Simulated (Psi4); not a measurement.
# BH3 (SMILES [H]B([H])[H]): HSE06/def2-TZVPPD

What is the vertical electron affinity of BH3 at HSE06/def2-TZVPPD? 

The results are computed with Psi4 1.11.

## (1) Starting point

The species is BH3 (4 atoms), meant as a singlet with charge 0. SMILES: `[H]B([H])[H]`. Geometry: relaxed at GFN2-xTB.

Bond lengths: B1–H2 1.164 Å, B1–H3 1.165 Å, B1–H4 1.165 Å. Angles: H2–B1–H3 120.0°, H2–B1–H4 120.0°, H3–B1–H4 120.0°.

## (2) A single-point energy at HSE06/def2-TZVPPD

The input, run.py:

```python
import psi4

psi4.set_memory(1600000000)
psi4.set_num_threads(1)
psi4.core.set_output_file('psi4.out', False)

m = psi4.geometry("""
0 1
B      0.000060     0.000030    -0.001400
H      1.163870    -0.030320     0.015280
H     -0.555340     1.023410    -0.018650
H     -0.608600    -0.993120     0.004770
units angstrom
symmetry c1
""")

psi4.set_options({
    'puream': True,
    'e_convergence': 1e-09,
    'd_convergence': 1e-08,
    'scf_type': 'pk',
    'dft_radial_points': 99,
    'dft_spherical_points': 590,
})

energy_value, wavefunction = psi4.energy('hse06/def2-TZVPPD', molecule=m, return_wfn=True)
psi4.oeprop(wavefunction, 'DIPOLE', 'MAYER_INDICES', 'MULLIKEN_CHARGES')
print(f'hse06/def2-TZVPPD energy: {energy_value:.10f} Eh')
```

On the command line:

```sh
python run.py
```

psi4.out:

```text
[...]
  Running in c1 symmetry.
[...]
  Nuclear repulsion =    7.603081907704702
[...]
  Multiplicity = 1
[...]
  Nalpha       = 4
  Nbeta        = 4
[...]
    Number of basis functions: 88
[...]
   @RKS iter   1:   -26.50971300277870   -4.68457e-01   3.26801e-03 DIIS/ADIIS
[...]
   @RKS iter   8:   -26.56857600349900   -8.41993e-13   7.81864e-10 DIIS
[...]
    Orbital Energies [Eh]
    ---------------------
    Doubly Occupied:
       1A     -6.775883     2A     -0.519819     3A     -0.352864
       4A     -0.352836
[...]
  @RKS Final Energy:   -26.56857600349900
   => Energetics <=
    Nuclear Repulsion Energy =              7.6030819077047020
    One-Electron Energy =                 -49.4391079905804389
    Two-Electron Energy =                  19.2673110580718436
    DFT Exchange-Correlation Energy =      -3.9998609786951094
    Empirical Dispersion Energy =           0.0000000000000000
    VV10 Nonlocal Energy =                  0.0000000000000000
    Total Energy =                        -26.5685760034990004
[...]
 Multipole Moments:
 ------------------------------------------------------------------------------------
     Multipole            Electronic (a.u.)      Nuclear  (a.u.)        Total (a.u.)
 ------------------------------------------------------------------------------------
 L = 1.  Multiply by 2.5417464519 to convert [e a0] to [Debye]
 Dipole X            :          0.0003684           -0.0002010            0.0001675
 Dipole Y            :          0.0002003           -0.0000965            0.0001038
 Dipole Z            :         -0.0060948            0.0045023           -0.0015925
 Magnitude           :                                                    0.0016046
[...]
  Mulliken Charges: (a.u.)
   Center  Symbol    Alpha    Beta     Spin     Total
       1     B     2.55584  2.55584  0.00000 -0.11168
       2     H     0.48131  0.48131  0.00000  0.03737
       3     H     0.48137  0.48137  0.00000  0.03726
       4     H     0.48148  0.48148  0.00000  0.03705
   Total alpha =  4.00000, Total beta =  4.00000, Total charge =  0.00000
  Mayer Bond Indices:
[...]
```

The script printed:

```text
Memory set to   1.490 GiB by Python driver.
  Threads set to 1 by Python driver.
hse06/def2-TZVPPD energy: -26.5685760035 Eh
```

It took 19 s on 1 thread of Intel Xeon Platinum 8375C at 2.90GHz (Ice Lake), shared host; peak memory 0.95 GiB.

## (3) The doublet anion at the same level

The input, bh3.xyz:

```xyz
4
BH3
B      0.000060     0.000030    -0.001400
H      1.163870    -0.030320     0.015280
H     -0.555340     1.023410    -0.018650
H     -0.608600    -0.993120     0.004770
```

The input, calc.py:

```python
import psi4

psi4.set_memory(1600000000)
psi4.set_num_threads(1)
psi4.core.set_output_file('output.dat', False)

with open('bh3.xyz') as f:
    atoms = ''.join(f.readlines()[2:])
geom = psi4.geometry('-1 2\n' + atoms + 'symmetry c1\nno_reorient\nno_com')

options = {'basis': 'def2-TZVPPD', 'reference': 'uks', 'puream': True, 'e_convergence': 1e-09, 'd_convergence': 1e-08, 'scf_type': 'pk', 'dft_radial_points': 99, 'dft_spherical_points': 590, 'maxiter': 200}
psi4.set_options(options)

e, wfn = psi4.energy('hse06', molecule=geom, return_wfn=True)
psi4.oeprop(wfn, 'WIBERG_LOWDIN_INDICES', 'MAYER_INDICES', 'MULLIKEN_CHARGES')
print(f'total energy {e:.8f} hartree = {e * 27.211386:.5f} eV')
```

On the command line:

```sh
python calc.py
```

output.dat:

```text
[...]
  Running in c1 symmetry.
[...]
  Nuclear repulsion =    7.603081907704702
[...]
  Multiplicity = 2
[...]
  Nalpha       = 5
  Nbeta        = 4
[...]
    Number of basis functions: 88
[...]
   @UKS iter   1:   -26.31500703607511   -2.73750e-01   6.38350e-03 DIIS/ADIIS
[...]
   @UKS iter  11:   -26.56394231660110   -6.62226e-12   2.06505e-09 DIIS
[...]
   @S^2 Observed:                7.534806377E-01
[...]
    Orbital Energies [Eh]
    ---------------------
    Alpha Occupied:
       1A     -6.470631     2A     -0.258486     3A     -0.087633
       4A     -0.087615     5A      0.096497
    Alpha Virtual:
       6A      0.138148     7A      0.232787     8A      0.232790
       9A      0.245836    10A      0.245843    11A      0.258074
      12A      0.265285    13A      0.265289    14A      0.306500
      15A      0.308598    16A      0.415330    17A      0.427186
      18A      0.427209    19A      0.450813    20A      0.464687
      21A      0.464706    22A      0.468710    23A      0.468723
      24A      0.499496    25A      0.554499    26A      0.571725
[...]
  @UKS Final Energy:   -26.56394231660110
   => Energetics <=
    Nuclear Repulsion Energy =              7.6030819077047020
    One-Electron Energy =                 -51.6459539190218635
    Two-Electron Energy =                  21.6413232757322973
    DFT Exchange-Correlation Energy =      -4.1623935810162394
    Empirical Dispersion Energy =           0.0000000000000000
    VV10 Nonlocal Energy =                  0.0000000000000000
    Total Energy =                        -26.5639423166010999
[...]
 Multipole Moments:
 ------------------------------------------------------------------------------------
     Multipole            Electronic (a.u.)      Nuclear  (a.u.)        Total (a.u.)
 ------------------------------------------------------------------------------------
 L = 1.  Multiply by 2.5417464519 to convert [e a0] to [Debye]
 Dipole X            :         -0.0003545            0.0004346            0.0000802
 Dipole Y            :         -0.0000051            0.0002268            0.0002217
 Dipole Z            :          0.0183764           -0.0105825            0.0077939
 Magnitude           :                                                    0.0077975
[...]
  Mulliken Charges: (a.u.)
   Center  Symbol    Alpha    Beta     Spin     Total
       1     B     3.83558  2.52004  1.31554 -1.35561
       2     H     0.38802  0.49324 -0.10523  0.11874
       3     H     0.38812  0.49330 -0.10519  0.11858
       4     H     0.38829  0.49341 -0.10512  0.11830
   Total alpha =  5.00000, Total beta =  4.00000, Total charge = -1.00000
  Mayer Bond Indices:
  Total Bond Index:
  Irrep: 1 Size: 4 x 4
[...]
```

On the terminal:

```text
Memory set to   1.490 GiB by Python driver.
  Threads set to 1 by Python driver.
total energy -26.56394232 hartree = -722.84169 eV
```

Run time: 34 s. Hardware: 1 thread of Intel Xeon Platinum 8375C at 2.90GHz (Ice Lake), shared host; peak memory 0.96 GiB.

## (4) Outcome

Level: HSE06/def2-TZVPPD.

```
                                         quantity         value
                        singlet BH3: total energy  -26.56858 Eh
                       singlet BH3: dipole moment        0.00 D
                         singlet BH3: HOMO energy      -9.60 eV
                         singlet BH3: LUMO energy      -2.31 eV
                       singlet BH3: HOMO–LUMO gap       7.29 eV
                      doublet anion: total energy  -26.56394 Eh
doublet anion: HOMO energy (highest over α and β)       2.63 eV
 doublet anion: LUMO energy (lowest over α and β)       3.76 eV
                              doublet anion: ⟨S²⟩         0.753
vertical electron affinity (to the doublet anion)     -0.126 eV
```

What this shows: The anion lies 0.13 eV (2.9 kcal/mol) above the neutral: the electron isn't bound at this level, and such a value depends on the basis. Mulliken charges (singlet BH3) run from -0.11 on B1 to +0.04 on H2; in a basis this large or diffuse they mean little. The HOMO (doublet anion) lies at positive energy, 2.63 eV; only total energies tell whether the electron is bound.
